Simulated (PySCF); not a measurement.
Isomers of C4H9OP. Computed with PySCF, TDDFT B3LYP/def2-SVPD, vertical, gas phase, core orbitals frozen in the response. Geometries: GFN2-xTB; one conformer of each isolated species. Triplets are in the Tamm–Dancoff approximation. 'Strongest' means the level of largest summed f among the lowest 8 singlets; it needn't be the same kind of state in each.

Task: Rank by computed HOMO–LUMO gap, lowest first.
A. `C=CPCOC`
B. `OCPC1CC1`
C. `CCPC(C)=O`
D. `C=CP(C)(C)=O`

Result: C (5.56 eV), A (6.16 eV), D (6.55 eV), B (6.86 eV).

```csv
SMILES,gap (eV),f (S1),strongest (eV),S1 (eV),HOMO (eV),LUMO (eV),S1 mainly
CCPC(C)=O,5.56,0.007,6.49,4.06,-6.66,-1.10,H→L (87%)
C=CPCOC,6.16,0.186,5.59,5.59,-6.47,-0.31,H→L (93%)
C=CP(C)(C)=O,6.55,0.002,7.34,5.60,-7.39,-0.84,H-1→L (99%)
OCPC1CC1,6.86,0.036,6.54,6.04,-6.87,-0.01,H→L (91%)
```

H and L stand for HOMO and LUMO.

Run times: 4 timed runs behind this (TDDFT B3LYP/def2-SVPD; inputs of 15 atoms) took 27 to 70 s of wall time each, on one thread of Arm Neoverse V2 or Intel Xeon Platinum 8488C (where recorded). Some hosts were shared, so the times are rough.
